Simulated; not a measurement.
H7PSi2 (`[SiH3]P[SiH3]`). Charge 0, multiplicity 1.

```csv
atom,x (Å),y (Å),z (Å)
Si1,1.5671,-0.0644,0.5965
P2,-0.3204,1.1549,0.7089
Si3,-1.5811,-0.2685,-0.4939
H4,2.6986,0.7601,1.0946
H5,1.8847,-0.5443,-0.7751
H6,1.3909,-1.2398,1.4887
H7,0.0108,1.9798,-0.4014
H8,-2.8652,0.3990,-0.8313
H9,-1.8571,-1.4511,0.3629
H10,-0.9284,-0.7256,-1.7499
```

**Question.** What are the harmonic wavenumbers in cm⁻¹ at PBE0-D4/def2-TZVP (finite differences of forces, unscaled)? (Estimate.)

**Answer.** The calculation gave: 65, 105, 136, 436, 462, 468, 479, 550, 623, 724, 781, 879, 916, 933, 940, 944, 947, 2212, 2218, 2226, 2229, 2232, 2234, 2397.

**Question.** Is this a minimum?

**Answer.** Yes, all 24 modes are real.

**Question.** Give the ideal-gas thermochemistry at 298.15 K and 1 bar (rigid rotor, harmonic oscillator; point group Cs, symmetry number 1).

**Answer.** Zero-point energy 156.3 kJ/mol; H(298) − E = 176.8 kJ/mol; entropy 341.9 J/(mol·K), of which translation 165.5, rotation 110.3, vibration 66.1; G(298) − E = 74.9 kJ/mol. Modes under 100 cm⁻¹ are hindered rotations or soft bends, so the harmonic entropy is rough.

**Question.** And at 400, 500, 600, 800 and 1000 K?

**Answer.** 
```tsv
T (K)	H − E (kJ/mol)	S (J/mol/K)	G − E (kJ/mol)
400	188.8	376.4	38.3
500	202.5	406.7	-0.9
600	217.5	434.1	-43.0
800	250.8	481.9	-134.7
1000	287.5	522.8	-235.3
```

**Question.** Rotational constants (cm⁻¹)?

**Answer.** 0.27, 0.08767, 0.07051.

Wall-clock times of runs on this molecule (10 atoms): PBE0-D4/def2-TZVP relaxation, 39 s; PBE0-D4/def2-TZVP vibrational analysis, 3 min. They ran on 2 threads (processor not recorded). The program was a development build.
